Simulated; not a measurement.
# P₂+ (doublet): trial inputs and their diagnosis at distance P1–P2 = 2.181 Å

2 inputs are run for P₂+ (doublet) as typed; the log has to tell whether the result can be used and what must change.

Program: an electronic-structure code, Gaussian basis. Level of theory: the settings change from run to run. These are calculated values, not measurements.

36 further runs of the same task are left out: 8 for a known fault of the program, 23 that didn't finish, 5 set aside as unsound or not needed. Runs told in other sessions of the task aren't counted.

**1. The system**

The geometry derives from a PBE0/def2-TZVP stationary point (not a proven minimum). One bond is set to the value named and the two fragments are kept rigid.

2 atoms, charge 1, spin multiplicity 2.

Atoms are counted from 1 here; the program's logs count them from 0.

Bond lengths: P1–P2 2.181 Å.

**2. Input 1**

in.yaml reads:

```yaml
crystal:
  periodic: [false, false, false]
  atoms:
    - {symbol: P, position_ang: [0.000000, 0.000000, 0.000000]}
    - {symbol: P, position_ang: [0.000000, 0.000000, 2.181000]}
basis:
  gaussian: {orbitals: 6-31G, fitting: {mean_field: def2-universal-jkfit}}
total_charge: 1
magnetization: {spin_polarized: false, initial_magnetization: 1}
correlation: {method: sc_nevpt2, electrons: valence}
```

The run is started by

```sh
$ dft run in.yaml --threads 1 --pin off --events-out ev --progress --plain --max-ram 2393MiB
```

Standard output:

```text
Error: this correlation method needs an active space: name one as the reference
```

It took 0.03 s on 1 thread of Arm Neoverse V1, shared host.

**Diagnosis.** The run was refused. This method needs an active space and has none. To mend it, add an active_space block.

**3. Input 2**

in.yaml reads:

```yaml
crystal:
  periodic: [false, false, false]
  atoms:
    - {symbol: P, position_ang: [0.000000, 0.000000, 0.000000]}
    - {symbol: P, position_ang: [0.000000, 0.000000, 2.181000]}
basis:
  gaussian: {orbitals: 6-31G}
total_charge: 1
magnetization: {spin_polarized: false, initial_magnetization: 1}
hamiltonian: {xc: r2scan}
correlation: {method: sc_nevpt2, electrons: valence, active_space: {window: {electrons: 3, orbitals: 3}}}
```

Same command.

Standard output:

```text
Error: invalid value for `correlation.active_space`: it starts from restricted Hartree–Fock orbitals; set hamiltonian.xc: hf without magnetization.spin_polarized
```

It took 0.03 s on 1 thread of Arm Neoverse V1, shared host.

Diagnosis: The run was refused. An active space is asked on a functional's orbitals. To mend it, start from Hartree-Fock.

**4. Summary**

```
input              level    ended                                                cause    time
    1  'sc_nevpt2'/6-31G  refused       this method needs an active space and has none  0.03 s
    2  NEVPT2(3,3)/6-31G  refused  an active space is asked on a functional's orbitals  0.03 s
```

2 refused.
